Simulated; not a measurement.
# One step, several reactants

1,2-elimination from carbon: in every member these bonds form or tighten: H–O; these break or loosen: C–H, C–O. Only the spectator groups change.

Gas-phase electronic energies, without zero-point energy, by CCSD(T) at an estimated basis limit (MP2 extrapolated from triple and quadruple zeta, plus CCSD(T) − MP2 in triple zeta); the program, def2-TZVPP and QZVPP, frozen cores, on PBE0-D4/def2-TZVP structures. Extrapolation: Hartree–Fock as exp(−7.88 √X), correlation as X^−2.97. All energies, in kcal/mol, count from the reactant; the end structure is reached by relaxing down from the saddle. Brackets give SMILES, or, where every atom is bracketed, only which atoms are joined. Steps whose reference was doubtful or whose search ended elsewhere are left out.

| reactants | products | saddle | end structure | saddle by PBE-D4/TZ |
| --- | --- | --- | --- | --- |
| C₂H₅ClO (OCCCl) | C₂H₃Cl (C=CCl) + H₂O | 73.65 | 12.02 | 63.64 |
| C₂H₅FO (OCCF) | C₂H₃F (C=CF) + H₂O | ? | 8.67 | 64.15 |
| C₂H₆O (CCO) | C₂H₄ (C=C) + H₂O | 70.80 | 11.43 | 60.82 |
| C₃H₈O (CCOC) | CH₄O ([CH3][OH]) + C₂H₄ (C=C) | 69.83 | 14.94 | 59.84 |
| C₃H₈O (CCCO) | C₃H₆ (C=CC) + H₂O | 71.89 | 7.91 | 61.40 |

**Question.** Fit a straight line of the saddle against the PBE-D4 saddle to the 4 complete rows, and use it to predict the missing value.

**Answer.** Means: x̄ = 61.43, ȳ = 71.54. Σ(x − x̄)(y − ȳ) = 7.823 and Σ(x − x̄)² = 7.785, so the slope is 1.005 (correlation 0.99). For x = 64.15: y = 71.54 + 1.005 × (64.15 − (61.43)) = 74.27 kcal/mol. The calculation gives 75.49 kcal/mol, so the line misses by 1.22 kcal/mol (this x lies outside the fitted range).

**Question.** How do the PBE-D4 saddles lie against the coupled-cluster estimate?

**Answer.** All lower, by 9.98 to 11.34 kcal/mol.

The T1 diagnostic stays at or below 0.018.

For scale, one of the runs: CCSD(T)/def2-TZVPP, 236 basis functions (an equivalent command: `dft run in.yaml --threads 4`). The run took 100 s on 4 CPU threads (shared host), with 4.6 GiB of host memory at its peak.

Hardware used for the timed runs behind this: 2 to 4 threads of various Arm Neoverse and Intel Xeon processors (where recorded). Some machines were shared with other jobs. The program was a development build.
